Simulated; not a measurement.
We consider pyrite RuS2, described by rVV10 (plane waves, PAW).

Numerical settings: plane-wave cutoff 520 eV, 6×6×6 k mesh, Fermi–Dirac smearing 0.01 eV, no spin polarisation, scalar-relativistic PAW data made under PBE.

Response to compression and expansion:

Shape and atoms are relaxed at each volume.

| V (Å³/atom) | P (GPa) | direct gap at Γ (eV) | smallest gap on the k mesh (eV) |
|---|---|---|---|
| 14.940 | 7.13 | 0.856 | 0.629 |
| 15.251 | 3.37 | 0.839 | 0.621 |
| 15.563 | 0.01 | 0.830 | 0.622 |
| 15.874 | -2.97 | 0.821 | 0.622 |
| 16.185 | -5.63 | 0.805 | 0.612 |

The fundamental gap (0.61 eV at the equilibrium volume, with added k points) lies elsewhere than Γ–Γ.

Note: the bulk modulus comes from volumes at which shape and atoms were relaxed.

Spin–orbit coupling is not included.

The program is a quantum-chemistry and plane-wave code.
